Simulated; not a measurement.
Input for the program: R-revPBE/def2-TZVPPD on C2H4 (SMILES C=C) with ghost functions. Files ending in .json are basis or fitting sets from the Basis Set Exchange.

Input:
```yaml
crystal:
  periodic: [false, false, false]
  atoms:
    - {symbol: C, position_ang: [0.55286186, 0.37814664, 0.23238373]}
    - {symbol: C, position_ang: [-0.51979850, -0.33351269, -0.08030164]}
    - {symbol: H, position_ang: [0.50620268, 1.45305112, 0.35926049]}
    - {symbol: H, position_ang: [1.52180358, -0.08345295, 0.37739485]}
    - {symbol: H, position_ang: [-0.47307577, -1.40849635, -0.20638181]}
    - {symbol: H, position_ang: [-1.48923763, 0.12873788, -0.22186758]}
basis:
  gaussian:
    orbitals: def2-TZVPPD.json
    ghost_atoms:
      - {symbol: C, position_ang: [0.55812412, -0.01293812, 3.63693498]}
      - {symbol: O, position_ang: [-0.51620997, -0.08133676, 3.96397599]}
hamiltonian:
  xc: {name: revPBE}
scf: {lower_state_search: off}
```

Program output:

```
WARN dft: RAYON_NUM_THREADS=1 ignored (pool sized by the plan → 1); use --threads N
Functional definition: revPBE
these checks for a lower state are left out or cut short: stability, starts, cluster_reference, orbital_swaps, neighbouring_geometries, increment
integrals: 0.09 GiB planned
922 factors; their error is unknown
mean field: 0.83 GiB planned
mean field evaluation 1: about -2131.1492 eV, gradient 5.5e1 eV
mean field evaluation 2: about -2119.9338 eV, gradient 8.1e1 eV
mean field evaluation 4: about -2138.7007 eV, gradient 9.3e-1 eV
mean field evaluation 8: about -2138.6773 eV, gradient 5.2e-1 eV
mean field evaluation 16: about -2138.6777 eV, gradient 1.3e-6 eV
mean field -2138.67766144 eV, -78.5949544100 hartree, gradient 1.3e-6 eV, S^2 0.000000; 0 other end points of the search recorded, 0 dependent functions left out
reference -2138.67771654 eV, -78.5949564350 hartree; 8, 8 occupied and 211, 211 virtual orbitals, 922 factors
Total energy: -2138.67771654 eV, -78.5949564350 hartree
Checks for a lower state left out: stability, starts, cluster_reference, orbital_swaps, neighbouring_geometries, increment
```

Self-consistency was reached.

Cost: very roughly 1.5 core-seconds.
